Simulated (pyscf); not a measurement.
Cl–Ti(Cl)(Cl)–SeH + H₂ → H₂Se + Cl–TiH(Cl)–Cl, a four-centre exchange (singlet surface; Se–Ti, H–H broken, H–Se, H–Ti formed). Single points on ωB97X-D3(BJ)/def2-SVP structures (PySCF, gas phase). Energies in kJ/mol from the separated reactants.

AM1 to PM7: differences of heats of formation from MOPAC, which are fitted to 298 K values and so differ in kind from electronic energies by zero-point and thermal terms. 

Question: Quick PM7 single points give ΔE‡ = -1004.9 kJ/mol and ΔE = -2011.1 kJ/mol. What does ωB97M-D3(BJ)/def2-TZVP give, and how far is the quick result from it?

Answer: ωB97M-D3(BJ)/def2-TZVP gives ΔE‡ = 120.6 kJ/mol and ΔE = +94.2 kJ/mol. PM7 lies 1125.5 kJ/mol under it in the barrier and 2105.4 kJ/mol under it in the reaction energy, which is a breakdown of PM7 and no ordinary inaccuracy: forming one H–Se and one Ti–H bond cannot release anything like that much energy, so neither PM7 value has physical meaning here. At PM7 this geometry lies under one side, so its ΔE‡ may be no barrier of that level. ωB97M-D3(BJ)/def2-TZVP has limits of its own. On the product side the descent ends in an adduct with a Se–Ti contact, 57.5 kJ/mol under the separated species and 51.5 kJ/mol under the saddle at ωB97X-D3(BJ)/def2-TZVP. What is counted as broken (Se–Ti) persists as a longer contact in the product adduct; parting that adduct is a step of its own. This is the saddle that the search found; another between the same sides may lie lower. In the def2 sets elements up to Kr have no core potential.
